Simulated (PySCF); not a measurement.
**SiH4S (Si(SH)H3) at FCI/STO-6G**

Aim: the vertical ionisation energy of SiH4S (Si(SH)H3) at FCI/STO-6G, from 2 runs. Input form: a Python script.

The results are computed with PySCF 2.14.0.

5 further runs of the same task are left out: 5 set aside as unsound or not needed.

## (1) The structure to begin with

The species is SiH4S (6 atoms), meant as a singlet with charge 0. As SMILES, `[H][Si]([H])([H])S`. The shape is that of a GFN2-xTB optimisation.

Bond lengths: Si1–S2 2.147 Å, S2–H3 1.325 Å, Si1–H4 1.452 Å, Si1–H5 1.457 Å, Si1–H6 1.458 Å. Angles: Si1–S2–H3 97.0°, S2–Si1–H4 103.2°, S2–Si1–H5 107.7°, S2–Si1–H6 107.7°, H4–Si1–H5 113.2°, H4–Si1–H6 113.1°, H5–Si1–H6 111.3°.

## (2) A single-point energy at FCI/STO-6G

calc.py

```python
# Si(SH)H3
from pyscf import gto, mcscf
from pyscf import fci

molecule = gto.M(
    atom='''
Si     0.380232    -0.027477    -1.029107
S      0.479461     0.037454     3.026340
H     -1.997081     0.113213     3.392512
H      3.034919    -0.039098    -1.719556
H     -0.950967     2.231011    -1.871131
H     -0.946564    -2.315103    -1.799057
''',
    basis='sto-6g',
    verbose=3,
    unit='bohr',
    max_memory=1860,
)

hf = molecule.RHF()
hf.conv_tol = 1e-10
hf.kernel()
if not hf.converged:
    hf = hf.newton().run(hf.mo_coeff, hf.mo_occ)

cas = mcscf.CASCI(hf, hf.mo_coeff.shape[-1] - 10, (molecule.nelec[0] - 10, molecule.nelec[1] - 10))  # full CI above the frozen core
cas.fcisolver = fci.direct_spin0.FCI(molecule)  # even spin states alone
cas.kernel()
print('<S^2> = %.4f' % cas.fcisolver.spin_square(cas.ci, cas.ncas, cas.nelecas)[0])
etot = cas.e_tot
print('E(%s) = %.9f' % ('FCI', etot))
```

On the command line:

```bash
OMP_NUM_THREADS=1 python calc.py
```

The log of the run:

```text
converged SCF energy = -686.403033936344
CASCI E = -686.494798533516  E(CI) = -33.6988979593956  S^2 = 0.0000000
<S^2> = 0.0000
E(FCI) = -686.494798534
```

Run time: 7.5 s. Hardware: 1 thread of Arm Neoverse V1, shared host; peak memory 0.25 GiB.

## (3) The doublet cation at the same level

calc.py

```python
from pyscf import gto, scf, mcscf

system = gto.M(
    atom='''
Si     0.380232    -0.027477    -1.029107
S      0.479461     0.037454     3.026340
H     -1.997081     0.113213     3.392512
H      3.034919    -0.039098    -1.719556
H     -0.950967     2.231011    -1.871131
H     -0.946564    -2.315103    -1.799057
''',
    max_memory=1860,
    spin=1,
    charge=1,
    basis='sto-6g',
    verbose=3,
    unit='bohr',
)

mf = scf.ROHF(system)
mf.conv_tol = 1e-10
mf.kernel()
if not mf.converged:
    mf = mf.newton().run(mf.mo_coeff, mf.mo_occ)

cas = mcscf.CASCI(mf, mf.mo_coeff.shape[-1] - 10, (system.nelec[0] - 10, system.nelec[1] - 10))  # full CI above the frozen core
cas.fix_spin_(ss=0.75)
cas.kernel()
e_final = cas.e_tot
print('Final energy', e_final)
```

On the command line:

```bash
OMP_NUM_THREADS=1 python calc.py
```

The log of the run:

```text
converged SCF energy = -686.191688686307
CASCI E = -686.282431722107  E(CI) = -33.4837317529247  S^2 = 0.7500000
Final energy -686.2824317221074
```

Run time: 16 s. Hardware: 1 thread of Arm Neoverse V1, shared host; peak memory 0.28 GiB.

## (4) What came out

Level: FCI/STO-6G, 10 core orbitals frozen.

| quantity | value |
| --- | --- |
| singlet SiH4S: total energy | -686.49480 Eh |
| singlet SiH4S: dipole moment (Hartree–Fock density) | 1.52 D |
| singlet SiH4S: HOMO energy (Hartree–Fock orbitals) | -6.97 eV |
| singlet SiH4S: LUMO energy (Hartree–Fock orbitals) | 11.17 eV |
| singlet SiH4S: HOMO–LUMO gap (Hartree–Fock orbitals) | 18.14 eV |
| singlet SiH4S: correlation energy (10 core orbitals frozen) | -91.8 mEh |
| doublet cation: total energy | -686.28243 Eh |
| doublet cation: correlation energy (10 core orbitals frozen) | -90.7 mEh |
| vertical ionisation energy (to the doublet cation) | 5.779 eV |

In words: The vertical ionisation energy comes to 5.78 eV (558 kJ/mol). In a minimal basis such a difference can be off by several eV, whatever the method. Mulliken charges (singlet SiH4S) of the mean-field density run from -0.16 on H6 to +0.62 on Si1. Mulliken charges (doublet cation) of the mean-field density run from -0.07 on H4 to +0.68 on Si1.
